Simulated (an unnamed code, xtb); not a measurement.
**Loss of HF: C3H7FO → C3H6O + HF**

Species: C3H7FO `COC(C)F`, singlet; C3H6O (methoxyethene) `C=COC`, singlet; HF (hydrogen fluoride), singlet. 

Shapes, held fixed at every level: PBE0-D4/def2-TZVP. Flexible molecules stand in one conformer, not always the lowest. Programs: unnamed code, xtb 6.7.1. The zero-point and thermal change to 298 K, harmonic and unscaled (PBE0-D4/def2-TZVP), is -10.7 kJ/mol.

```csv
level,kind,ΔH(298 K) (kJ/mol),less CCSD(T)/CBS estimate,core time (sum over the molecules)
GFN0-xTB,semi-empirical,+91.7,+17.0,–
HF/def2-TZVPP,Hartree–Fock,+82.9,+8.2,–
PBE-D4/def2-TZVPP,GGA,+81.8,+7.1,17 s
wB97M-V/def2-TZVPP,range-separated hybrid,+88.7,+14.0,75 s
wB97X-V/def2-TZVPP,range-separated hybrid,+99.9,+25.2,50 s
B2PLYP/def2-TZVPP,double hybrid,+75.7,+1.0,37 s
CCSD/def2-TZVPP,coupled cluster or CI,+80.6,+5.9,–
CCSD(T)/CBS estimate,coupled cluster or CI,+74.7,0.0,22 min
```

The highest level, CCSD(T)/CBS estimate, gives ΔH(298 K) = +74.7 kJ/mol; the levels span +74.7 to +99.9. The column of differences is taken from that level and isn't an error. No measured value is set beside it here. The CBS estimate extrapolates MP2 from def2-TZVPP and def2-QZVPP and adds CCSD(T) − MP2 in the triple-zeta set, cores frozen. Core time is wall time times threads, on shared x86 and Arm servers, and rough.

Hardware: 1 to 4 threads of various Arm Neoverse and Intel Xeon processors (where recorded). Some hosts were shared, and the unnamed code was a development build.
